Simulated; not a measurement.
Input file:

```yaml
crystal:
  periodic: [false, false, false]
  atoms:
    - {symbol: C, position_ang: [-0.224160, 0.000000, 0.583825]}
    - {symbol: Be, position_ang: [0.285826, 0.000000, -0.958232]}
    - {symbol: H, position_ang: [0.115485, 0.000000, 1.610819]}
basis:
  gaussian: {orbitals: 6-31G}
magnetization: {spin_polarized: false, initial_magnetization: 1}
correlation: {method: ccsdt_q, electrons: outside_noble_gas}
```

```sh
$ dft run in.yaml --threads 1 --pin off --events-out ev --progress --plain --max-ram 2393MiB
```

Task: Roughly how long does this take on 1 thread of AMD EPYC 9B45, shared host, and how much host memory?

Result: 1.9 s wall and 0.15 GiB.

```
451 factors; integrals over basis functions are off by at most 2.6e-7 eV
mean field evaluation 1: about -1436.4151 eV, gradient 1.8e1 eV
mean field evaluation 2: about -1436.4156 eV, gradient 1.8e1 eV
mean field evaluation 4: about -1437.6738 eV, gradient 7.9e0 eV
mean field evaluation 8: about -1438.0697 eV, gradient 5.1e-1 eV
mean field evaluation 16: about -1438.0852 eV, gradient 7.3e-7 eV
mean field evaluation 32: about -1438.0852 eV, gradient 1.3e-4 eV
mean field evaluation 64: about -1438.0816 eV, gradient 3.4e-1 eV
mean field evaluation 96: about -1435.9466 eV, gradient 7.9e0 eV
mean field evaluation 128: about -1438.6339 eV, gradient 3.1e-1 eV
mean field evaluation 160: about -1437.5668 eV, gradient 6.0e0 eV
...
mean field -1438.63943284 eV, -52.8690240122 hartree, gradient 6.8e-6 eV, S^2 0.750000; 13 other end points of the search recorded, 0 dependent functions left out
...
determinant -1438.63943284 eV, -52.8690240122 hartree, with singles and doubles -1441.17744399 eV, -52.9622942014 hartree
determinant -1438.25749229 eV, -52.8549879558 hartree, with singles and doubles -1441.09715854 eV, -52.9593437655 hartree
determinant -1438.08520504 eV, -52.8486565159 hartree, with singles and doubles -1442.10041635 eV, -52.9962128102 hartree
determinant -1437.84548262 eV, -52.8398468796 hartree, with singles and doubles -1441.36840662 eV, -52.9693119488 hartree
determinant -1435.20243272 eV, -52.7427165874 hartree, with singles and doubles -1438.15870566 eV, -52.8513576140 hartree
unrestricted determinant -1440.59896431 eV, -52.9410354655 hartree, S^2 1.7525
2 core orbitals not correlated: weight in the atoms' cores, before any rotation towards them, 1.000 or more for the frozen orbitals, at most 0.000 for the correlated occupied ones
reference -1438.08520504 eV, -52.8486565159 hartree; 4, 3 occupied and 14, 15 virtual orbitals, 451 factors
second order -3.08902227 eV of doubles, -0.02221230 eV of singles
...
cycle  42  -4.50453917 eV  change   -7.1e-6 eV  update   8.9e-6
cycle  43  -4.50454195 eV  change   -2.8e-6 eV  update   4.4e-6
cycle  44  -4.50454029 eV  change    1.7e-6 eV  update   2.4e-6
cycle  45  -4.50454072 eV  change   -4.3e-7 eV  update   1.8e-6
cycle  46  -4.50454172 eV  change   -1.0e-6 eV  update   1.0e-6
cycle  47  -4.50454048 eV  change    1.2e-6 eV  update   6.7e-7
cycle  48  -4.50454091 eV  change   -4.3e-7 eV  update   4.0e-7
cycle  49  -4.50454159 eV  change   -6.9e-7 eV  update   2.9e-7
cycle  50  -4.50454109 eV  change    5.0e-7 eV  update   2.2e-7
cycle  51  -4.50454127 eV  change   -1.8e-7 eV  update   1.3e-7
perturbative correction -0.02160465 eV, -0.0007939561 hartree
WARN: these amplitudes may be one of several solutions (largest doubles amplitude 0.64, level shift 0.00 eV)
Total energy: -1442.61135095 eV, -53.0149893104 hartree
```

The determinant lies 0.55 eV above the lowest one of its kind in the log. The T1 diagnostic is 0.173.
